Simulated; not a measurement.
A nudged elastic band was laid between two geometries of BClFH + H (5 atoms, charge 0, multiplicity 2).

Theory: UKS B3LYP-D4/cc-pVDZ.

```yaml
movable_images: 9
climbing_image: yes
spring: 5.0 eV/Å²
optimiser: quadratic models (default)
start_path: through a guess of the saddle point
force_threshold: 0.03 eV/Å
iteration_limit: 60
end_points: relaxed
```

Image 0:

```xyz
5
Properties=species:S:1:pos:R:3
B -0.022 0.000 -0.243
H 0.007 0.000 0.955
F 1.102 0.000 -0.946
Cl -1.555 0.000 -1.108
H 0.001 0.000 3.591
```

Image 10:

```xyz
5
Properties=species:S:1:pos:R:3
B 0.067 0.000 -0.584
H -0.028 0.000 2.331
F 1.125 0.000 -1.369
Cl -1.572 0.000 -1.220
H -0.060 0.000 3.093
```

Task: What changes between the two ends?

Result: Bonds broken: B1–H2. Bonds formed: H2–H5. BClFH + H becomes BClF + H2.

Task: What energy profile does the band end with?

Result: The forces met the threshold. The highest image is number 5 of 0 to 10, 0.30 eV above the first end and 0.22 eV above the last; the last end lies 0.08 eV above the first. A vibrational analysis at the climbing image gives 2 clearly imaginary modes (747i, 67i cm⁻¹): a point of higher order. A lower path may pass nearby, or the ends, which weren't checked, may share the extra mode.

```csv
image,path coordinate (Å),energy (eV),B1–H2 (Å),H2–H5 (Å)
0,0.00,0.00,1.20,2.64
1,0.29,0.00,1.20,2.31
2,0.58,0.02,1.20,1.99
3,0.86,0.06,1.21,1.67
4,1.15,0.16,1.26,1.31
5,1.44,0.30,1.54,0.92
6,1.73,0.24,1.87,0.80
7,2.02,0.16,2.15,0.78
8,2.31,0.11,2.42,0.77
9,2.61,0.09,2.68,0.76
10,2.90,0.08,2.92,0.76
```

Task: What is the geometry of the highest image?

Result: 
```xyz
5
Properties=species:S:1:pos:R:3:forces:R:3
B -0.035 0.000 -0.047 -0.01 0.00 -0.01
H -0.016 0.000 1.496 0.01 0.00 0.02
F 1.118 0.000 -0.687 0.00 0.00 0.01
Cl -1.556 0.000 -0.929 0.00 0.00 0.00
H 0.021 0.000 2.417 0.00 0.00 -0.01
```

Time of the run: 2.6 min on 1 thread of Arm Neoverse V1, on a shared host, peak memory 0.13 GiB.
